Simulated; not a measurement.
The input, for the program:

```yaml
crystal:
  periodic: [false, false, false]
  atoms:
    - {symbol: Ga, position_ang: [0.000000, 0.000000, 2.285300]}
    - {symbol: Si, position_ang: [0.000000, 0.000000, -0.356000]}
    - {symbol: N, position_ang: [0.000000, 0.000000, -1.929300]}
basis:
  gaussian: {orbitals: cc-pVDZ}
magnetization: {spin_polarized: false, initial_magnetization: 2}
correlation: {method: sc_nevpt2, electrons: outside_noble_gas, active_space: {window: {electrons: 12, orbitals: 12}, shells: [{species: Ga, l: s, shell: 4}, {species: Ga, l: p, shell: 4}, {species: "N", l: s, shell: 2}, {species: "N", l: p, shell: 2}, {species: Si, l: s, shell: 3}, {species: Si, l: p, shell: 3}]}}
```

```sh
$ dft run in.yaml --threads 2 --pin off --events-out ev --progress --plain --max-ram 24576MiB --backend cuda --devices 0, --max-vram 18GiB
```

**Question.** Roughly how long does this take on 2 threads of AMD EPYC 7R13 with a shared H100 80 GB, shared host, and how much host memory?

**Answer.** 9.5 s wall and 0.79 GiB.

```
1114 factors; integrals over basis functions are off by at most 2.1e-7 eV
mean field evaluation 1: about -61663.4331 eV, gradient 4.6e1 eV
mean field evaluation 2: about -61663.4386 eV, gradient 4.6e1 eV
mean field evaluation 4: about -61671.3740 eV, gradient 6.9e0 eV
mean field evaluation 8: about -61672.6442 eV, gradient 2.7e0 eV
mean field evaluation 16: about -61672.7347 eV, gradient 1.2e-5 eV
mean field evaluation 32: about -61673.4299 eV, gradient 7.0e-6 eV
mean field evaluation 64: about -61671.9156 eV, gradient 6.9e-4 eV
mean field evaluation 96: about -61672.9928 eV, gradient 5.2e0 eV
mean field evaluation 128: about -61672.7352 eV, gradient 9.8e-2 eV
mean field evaluation 160: about -61673.4296 eV, gradient 1.1e-1 eV
mean field evaluation 192: about -61672.6850 eV, gradient 1.5e0 eV
mean field -61673.42992691 eV, -2266.4567460616 hartree, gradient 1.8e-6 eV, S^2 2.000000; 16 other end points of the search recorded, 0 dependent functions left out
reference -61673.42992691 eV, -2266.4567460616 hartree; 27, 25 occupied and 32, 34 virtual orbitals, 1114 factors
state -61677.20117487 eV, -2266.5953368679 hartree
state -61677.20117487 eV, -2266.5953368679 hartree; corrected -61680.83723995 eV, -2266.7289597951 hartree
Total energy: -61680.83723995 eV, -2266.7289597951 hartree
Checks for a lower state left out: starts, orbital_swaps
```
